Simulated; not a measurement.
C$_{4}$H$_{6}$F$_{2}$, SMILES `C/C=C/C(F)F`. Charge 0, multiplicity 1. The structure was optimised at the PBE0-D4/def2-TZVP level. It is one conformer, not always the lowest.

```xyz
12

C     1.622    1.025    0.403
C     0.647   -0.065    0.133
C    -0.629    0.122   -0.173
C    -1.591   -0.981   -0.441
F    -2.672   -0.865    0.384
F    -1.040   -2.199   -0.214
H     2.465    0.973   -0.293
H     2.042    0.924    1.409
H     1.163    2.011    0.319
H     1.018   -1.084    0.196
H    -1.052    1.119   -0.254
H    -1.974   -0.980   -1.469
```

What is the dipole moment at r2SCAN/def2-TZVPP? (Best estimate.)

Computed: 2.47 D, with components (1.62, 1.61, -0.92) D in this frame, pointing from negative to positive charge.

And with PBE, B3LYP, ωB97M-V? (Estimate.)

The program gave: PBE 2.37 D, B3LYP 2.50 D, ωB97M-V 2.48 D.

Give the Mulliken charges with r2SCAN, PBE, B3LYP in def2-TZVPP. (An estimate is asked.)

The program gave:
```json
{"atom": "C1", "r2SCAN": "-0.08", "PBE": "-0.20", "B3LYP": "-0.20"}
{"atom": "C2", "r2SCAN": "-0.07", "PBE": "-0.09", "B3LYP": "-0.09"}
{"atom": "C3", "r2SCAN": "-0.15", "PBE": "-0.15", "B3LYP": "-0.17"}
{"atom": "C4", "r2SCAN": "0.39", "PBE": "0.28", "B3LYP": "0.35"}
{"atom": "F5", "r2SCAN": "-0.21", "PBE": "-0.17", "B3LYP": "-0.21"}
{"atom": "F6", "r2SCAN": "-0.21", "PBE": "-0.17", "B3LYP": "-0.21"}
{"atom": "H7", "r2SCAN": "0.05", "PBE": "0.09", "B3LYP": "0.09"}
{"atom": "H8", "r2SCAN": "0.06", "PBE": "0.09", "B3LYP": "0.09"}
{"atom": "H9", "r2SCAN": "0.04", "PBE": "0.08", "B3LYP": "0.08"}
{"atom": "H10", "r2SCAN": "0.09", "PBE": "0.09", "B3LYP": "0.11"}
{"atom": "H11", "r2SCAN": "0.07", "PBE": "0.08", "B3LYP": "0.10"}
{"atom": "H12", "r2SCAN": "0.02", "PBE": "0.05", "B3LYP": "0.07"}
```

B3LYP here is the variant with VWN-RPA as its local correlation; programs differ in this.

Wall times of runs on this molecule (12 atoms): PBE0-D4/def2-TZVPP single point, 3 s; B97M-V/def2-TZVPP single point, 10 s; wB97M-V/def2-TZVPP single point, 12 s; PBE0-D4/def2-TZVP relaxation, 30 s; PBE0-D4/def2-TZVP vibrational analysis, 2.9 min. They ran on 4 threads of Arm Neoverse V1. The hosts were shared with other jobs. The program was a development build.
